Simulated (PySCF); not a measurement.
A series of substituents X on one scaffold: formyl-X. Gas-phase values, no solvent. One relaxed conformer stands for each flexible species; it need not be the lowest. Strings in code marks are SMILES.

Computed with PySCF with M06-2X/def2-TZVP // B3LYP-D3(BJ)/def2-TZVP. All candidates: neutral, multiplicity 1. Delta-SCF ions had no search for a lower state. Excitations are Tamm–Dancoff values on a coarser integration grid. The basis has no diffuse functions, so Rydberg states are missing or too high.

```yaml
S1 excitation (TDA): 3.11 eV
HOMO: -9.07 eV
vertical ionisation energy (Delta-SCF): 10.28 eV
```

Problem. Name which member has these values.
(A) `[C-]#[N+]C=O`
(B) `O=CB(O)O`
(C) `O=[CH][GeH3]`
(D) `O=CC=O` (O–C–C–O torsion 180°)

Solution. B, `O=CB(O)O`. The others give `O=CC=O` (O–C–C–O torsion 180°): 2.69 eV, -9.44 eV, 10.76 eV; `[C-]#[N+]C=O`: 4.43 eV, -10.80 eV, 12.10 eV; `O=[CH][GeH3]`: 3.13 eV, -8.42 eV, 9.52 eV
